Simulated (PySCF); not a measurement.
# C3H8O (1-propanol) at 6 levels

Wanted: a comparison of 6 runs (HF/STO-3G, HF/3-21G, B3LYP/6-31G*, B2PLYP/cc-pVDZ, wB97M-V/cc-pVDZ, SCS-MP2/cc-pVDZ) of C3H8O (1-propanol). 

Program for the calculation: PySCF 2.14.0.

1 further run of the same task is left out (set aside as unsound or not needed).

## Step 1: The system as given

C3H8O: 12 atoms, total charge 0, spin state singlet. SMILES: `CCCO`. The O4–H12 distance was set to 1.729 Å, away from the relaxed value. At this shape a bond of the SMILES string is far longer than usual.

Bond lengths: C1–C2 1.519 Å, C2–C3 1.516 Å, C3–O4 1.412 Å, C1–H5 1.094 Å, C1–H6 1.092 Å, C1–H7 1.093 Å, C2–H8 1.097 Å, C2–H9 1.094 Å, C3–H10 1.101 Å, C3–H11 1.094 Å. Some angles: C1–C2–C3 112.3°, C2–C3–O4 113.3°, C1–C2–H8 109.7°, C1–C2–H9 110.5°, C3–C2–H8 109.0°, C3–C2–H9 108.6°, C2–C1–H5 111.3°, C2–C1–H6 111.4°, C2–C1–H7 111.1°, C2–C3–H10 109.8°.

## Step 2: A single-point energy at HF/STO-3G (run 1)

The input, calc.py:

```python
from pyscf import gto

mol = gto.Mole()
mol.atom = '''
C   -0.504541   1.641119  -0.600980
C    0.302659   0.615719   0.176320
C    1.266659  -0.149081  -0.708980
O    2.067259  -1.069481   0.001420
H   -1.091541   1.168019  -1.393080
H   -1.198241   2.178019   0.048720
H    0.148059   2.381419  -1.071880
H   -0.375141  -0.095981   0.664620
H    0.872759   1.101219   0.974520
H    0.712059  -0.650681  -1.516480
H    1.965259   0.544519  -1.185480
H    1.022000  -2.198800   0.790000
'''
mol.charge = 0
mol.max_memory = 1860
mol.verbose = 3
mol.basis = 'sto-3g'
mol.build()

mf = mol.RHF()
mf.conv_tol = 1e-10
mf.kernel()
if not mf.converged:
    mf = mf.newton().run(mf.mo_coeff, mf.mo_occ)

energy = mf.e_tot
print('Final energy', energy)
```

Launch:

```
$ OMP_NUM_THREADS=1 python calc.py
```

The program printed:

```text
converged SCF energy = -190.505346666425
Final energy -190.50534666642528
```

Wall time 1.3 s (1 thread of Intel Xeon at 2.70GHz, shared host); peak memory 0.12 GiB.

## Step 3: The energy at HF/3-21G (run 2)

The input, geometry.xyz:

```xyz
12
C3H8O
C     -0.504541     1.641119    -0.600980
C      0.302659     0.615719     0.176320
C      1.266659    -0.149081    -0.708980
O      2.067259    -1.069481     0.001420
H     -1.091541     1.168019    -1.393080
H     -1.198241     2.178019     0.048720
H      0.148059     2.381419    -1.071880
H     -0.375141    -0.095981     0.664620
H      0.872759     1.101219     0.974520
H      0.712059    -0.650681    -1.516480
H      1.965259     0.544519    -1.185480
H      1.022000    -2.198800     0.790000
```

The input, run.py:

```python
from pyscf import gto, scf

mol = gto.M(
    atom='geometry.xyz',
    max_memory=1860,
    basis='3-21g',
    verbose=3,
)

mf = scf.RHF(mol)
mf.conv_tol = 1e-10
mf.kernel()
if not mf.converged:
    mf = mf.newton().run(mf.mo_coeff, mf.mo_occ)

e_final = mf.e_tot
print('E = %.10f Eh' % e_final)
```

Launch:

```
$ OMP_NUM_THREADS=1 python run.py
```

The program printed:

```text
converged SCF energy = -191.8838034937
E = -191.8838034937 Eh
```

It took 1.3 s on 1 thread of Intel Xeon at 2.70GHz, shared host; peak memory 0.11 GiB.

Runs 3 to 4 aren't shown in full; the table further down has their settings and results.

## Step 4: A single-point energy at wB97M-V/cc-pVDZ (run 5)

The input, input.py:

```python
from pyscf import gto, dft

mol = gto.Mole()
mol.atom = '''
C     -0.953444     3.101265    -1.135688
C      0.571943     1.163540     0.333197
C      2.393639    -0.281722    -1.339778
O      3.906553    -2.021026     0.002683
H     -2.062714     2.207236    -2.632540
H     -2.264347     4.115859     0.092067
H      0.279791     4.500230    -2.025560
H     -0.708914    -0.181378     1.255950
H      1.649275     2.081002     1.841576
H      1.345596    -1.229609    -2.865732
H      3.713801     1.028992    -2.240233
H      1.931300    -4.155130     1.492884
'''
mol.max_memory = 1860
mol.basis = 'cc-pvdz'
mol.unit = 'bohr'
mol.verbose = 3
mol.spin = 0
mol.build()

mf = dft.RKS(mol, xc='wb97m-v')
mf.conv_tol = 1e-10
mf.grids.level = 5
mf.nlcgrids.level = 1
mf.kernel()
if not mf.converged:
    mf = mf.newton().run(mf.mo_coeff, mf.mo_occ)

etot = mf.e_tot
print('Final energy', etot)
```

Launch:

```
$ OMP_NUM_THREADS=1 python input.py
```

The program printed:

```text
converged SCF energy = -194.111911416167
Final energy -194.11191141616723
```

Wall time 3.7 min (1 thread of Intel Xeon at 2.70GHz, shared host); peak memory 0.54 GiB.

## Step 5: The energy at SCS-MP2/cc-pVDZ (run 6)

geometry.xyz: that of step 3 with these lines changed.

```diff
@@ -1,3 +1,3 @@
 12
-C3H8O
+
 C     -0.504541     1.641119    -0.600980
```

The input, calc.py:

```python
from pyscf import gto, scf, mp

mol = gto.Mole()
mol.atom = 'geometry.xyz'
mol.basis = 'cc-pvdz'
mol.max_memory = 1860
mol.verbose = 4
mol.build()

mf = scf.RHF(mol)
mf.conv_tol = 1e-10
mf.kernel()
if not mf.converged:
    mf = mf.newton().run(mf.mo_coeff, mf.mo_occ)

pt = mp.MP2(mf, frozen=4).run()
e_tot = mf.e_tot + 1.2 * pt.e_corr_os + pt.e_corr_ss / 3
print('E = %.10f Eh' % e_tot)
```

Launch:

```
$ OMP_NUM_THREADS=1 python calc.py
```

The program printed:

```text
PySCF version 2.14.0

[... 76 lines left out ...]
converged SCF energy = -192.958721474111
[... 1 line left out ...]
******** <class 'pyscf.mp.mp2.RMP2'> ********
nocc = 13, nmo = 92
frozen orbitals 4
E(RMP2) = -193.61698921606  E_corr = -0.658267741948506
E(SCS-RMP2) = -193.617253738918  E_corr = -0.658532264806481
E_corr(same-spin) = -0.151602721767376
E_corr(oppo-spin) = -0.50666502018113
E = -193.6172537389 Eh
```

Wall time 3.9 s (1 thread of Intel Xeon at 2.70GHz, shared host); peak memory 0.24 GiB.

## Step 6: All runs side by side

| run | level | integration grid | frozen core orbitals | energy (Eh) | dipole moment (D) of the reference | HOMO energy (eV) | LUMO energy (eV) | wall time |
| --- | --- | --- | --- | --- | --- | --- | --- | --- |
| 1 | HF/STO-3G | – | – | -190.505347 | 1.36 | -8.25 | 5.27 | 1.3 s |
| 2 | HF/3-21G | – | – | -191.883803 | 2.01 | -10.87 | 1.55 | 1.3 s |
| 3 | B3LYP/6-31G* (spherical functions) | 5 | – | -194.216290 | 1.71 | -6.99 | -3.11 | 35 s |
| 4 | B2PLYP/cc-pVDZ | 5 | 4 | -194.010183 | 1.73 | -9.07 | -1.58 | 41 s |
| 5 | wB97M-V/cc-pVDZ | 5 | – | -194.111911 | 1.63 | -9.75 | -0.77 | 3.7 min |
| 6 | SCS-MP2/cc-pVDZ | – | 4 | -193.617254 | 1.88 | -11.19 | 0.82 | 3.9 s |

## Step 7: Outcome

| quantity | value |
| --- | --- |
| run 6: total energy | -193.61725 Eh |
| run 6: dipole moment (Hartree–Fock density) | 1.88 D |
| run 6: HOMO energy (Hartree–Fock orbitals) | -11.19 eV |
| run 6: LUMO energy (Hartree–Fock orbitals) | 0.82 eV |
| run 6: HOMO–LUMO gap (Hartree–Fock orbitals) | 12.01 eV |
| run 6: correlation energy (4 core orbitals frozen) | -658.5 mEh |

In words: Over runs 1, 2, 3, 4, 5 the dipole moment (its size) runs from 1.36 D (HF/STO-3G) to 2.01 D (HF/3-21G). Over runs 1, 2, 3, 4, 5 the HOMO–LUMO gap runs from 3.87 eV (B3LYP/6-31G*) to 13.52 eV (HF/STO-3G). The two ends differ in method and basis. Totals of different functionals can't be ranked against each other. In run 1 the basis is minimal, so the values are rough. In runs 1, 2, 3, 4, 5, 6 a closed-shell determinant meets a far-stretched bond, which it describes badly. All runs together took 5 min, the longest 3.7 min.
